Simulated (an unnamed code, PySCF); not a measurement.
Molecule: C₆H₉N (charge 0, singlet). 
Structure (B3LYP-D3(BJ)/def2-TZVP (unnamed code) minimum search):
```
N
H 1 1.0049
C 1 1.3774 2 124.59
C 3 1.3733 1 106.73 2 -180.00
C 1 1.3774 2 124.59 3 180.00
C 5 1.3733 1 106.73 2 180.00
H 4 1.0778 3 125.27 1 -180.00
H 6 1.0778 5 125.27 1 -180.00
C 3 1.4887 4 131.31 7 0.00
H 9 1.0892 3 109.76 4 0.00
H 9 1.0945 10 107.62 3 122.20
H 9 1.0945 10 107.62 11 115.60
C 5 1.4887 6 131.31 8 0.00
H 13 1.0892 5 109.76 6 0.00
H 13 1.0945 14 107.62 5 122.20
H 13 1.0945 14 107.62 15 115.60
```


Wanted: enthalpy of formation at 298 K (from the atomisation energy, B3LYP-D3(BJ)/def2-TZVP harmonic zero-point and thermal terms from PySCF, and the atoms' enthalpies of formation in the G2/97 table; no spin-orbit terms, and no core term in the frozen-core levels), in kcal/mol. Correlated levels leave the core frozen unless marked. UHF or UKS for open shells. No spin-orbit coupling. Non-relativistic. The coupled-cluster limit lacks core correlation, which all-electron functionals hold. CBS(X,Y): correlation extrapolated as X^-3; Hartree-Fock from the larger set. The bracket is a focal-point correction in the basis named.

Measured: 9.5 kcal/mol (CRC Handbook, as tabulated in the package chemicals); it holds spin-orbit and relativistic effects, which these rows lack, and core correlation, which the frozen-core levels lack. This is an older compilation, not checked against later work.

Question: Rank these levels by their absolute error against the measured value, smallest first: CCSD/cc-pVDZ (unnamed code); HF/6-31G* (unnamed code); CCSD(T)/CBS(cc-pVTZ,cc-pVQZ) (unnamed code); CCSD/cc-pVTZ (unnamed code); HF/aug-cc-pVDZ (unnamed code).

Answer: CCSD(T)/CBS(cc-pVTZ,cc-pVQZ) (14.6 kcal/mol, error 5.1), CCSD/cc-pVTZ (83.4 kcal/mol, error 73.9), CCSD/cc-pVDZ (157.0 kcal/mol, error 147.5), HF/6-31G* (464.0 kcal/mol, error 454.5), HF/aug-cc-pVDZ (477.5 kcal/mol, error 468.0)
